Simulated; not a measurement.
in.yaml

```yaml
crystal:
  periodic: [false, false, false]
  atoms:
    - {symbol: Ge, position_ang: [0.000000, -0.037638, 0.710432]}
    - {symbol: O, position_ang: [0.000000, 0.220829, -3.220079]}
    - {symbol: H, position_ang: [1.259685, -0.786105, 1.187855]}
    - {symbol: H, position_ang: [0.000000, 1.417721, 1.185306]}
    - {symbol: H, position_ang: [-1.259685, -0.786106, 1.187855]}
    - {symbol: H, position_ang: [0.000000, -0.638286, -3.646786]}
basis:
  gaussian: {orbitals: 6-31G}
correlation: {method: sc_nevpt2, electrons: outside_noble_gas, active_space: {window: {electrons: 2, orbitals: 2}, states: [{multiplicity: 1, weights: [1, 1]}], root: 2}}
accuracy: high
scf: {omitted_lower_state_checks: [cluster_reference]}
```

```sh
$ dft run in.yaml --threads 1 --pin off --events-out ev --progress --plain --max-ram 2393MiB
```

**Question.** What does the program do with this input?

**Answer.** Refused. The input was made wrong on purpose (root beyond the states), so the run isn't a sound calculation of what was asked.
```
Error: the active space averages no state 2, counted from zero
```

The run behind this (6 atoms in its input) lasted 0.03 s of wall time on one thread of Arm Neoverse V1. The host was shared, and the program was a development build.
